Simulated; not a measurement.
Harmonic frequencies (cm⁻¹) at PBE0-D4/def2-TZVP from the program: 423, 660, 810, 884, 940, 949, 959, 1018, 1070, 1120, 1193, 1230, 1298, 1355, 1474, 1629, 3063, 3114, 3209, 3276, 3523.

(1) Which molecule is it?
A. `C=CC=N`
B. `CN1C=C1`
C. `C1=CNC1`
D. `CC1=NC1`

Results:

(1) C.

Wall-clock times of runs on species here: PBE0-D4/def2-TZVP vibrational analysis (4 runs), 80 s to 2.6 min each. They ran on 2 threads of various Arm Neoverse processors. Shared hosts; development build.
